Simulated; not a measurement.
Correlation energies of C₄H₇FS (`CC(=S)C(C)F`) by basis set

Z-matrix (Å, degrees):
```
C
C 1 1.486
H 1 1.087 2 110.9
H 1 1.095 2 109.4 3 121.5
H 1 1.095 2 110.4 3 -122.7
S 2 1.617 1 124.2 3 -4.4
C 2 1.509 1 116.2 3 174.0
C 7 1.514 2 111.7 1 -101.1
F 7 1.391 2 110.1 1 19.5
H 7 1.093 2 108.9 1 136.6
H 8 1.092 7 110.6 2 57.5
H 8 1.091 7 109.4 2 177.4
H 8 1.090 7 109.7 2 -62.7
```

Charge 0, multiplicity 1. Geometry: relaxed with PBE0-D4/def2-TZVP. It is one conformer, not always the lowest. Frozen core, restricted reference. CBS rows extrapolate triple and quadruple zeta; past MP2 they add the triple-zeta difference.

| basis | HF (Eh) | MP2 corr. | CCSD corr. | (T) | CCSD(T) total |
| --- | --- | --- | --- | --- | --- |
| def2-TZVPP | -652.61280 | -1.09594 | -1.14405 | -0.04908 | -653.80593 |
| def2-QZVPP | -652.63534 | -1.17825 | – | – | – |
| CBS(def2) | -652.63844 | -1.23922 | -1.28733 | as TZ | -653.97485 |

Wall times of runs on this molecule (13 atoms): PBE0-D4/def2-TZVPP single point, 2.7 s; PBE0-D4/def2-TZVP relaxation, 12 s. They ran on one NVIDIA H100 GPU, with 2 threads of AMD EPYC 7R13. The hosts and some GPUs were shared, and the program was a development build.
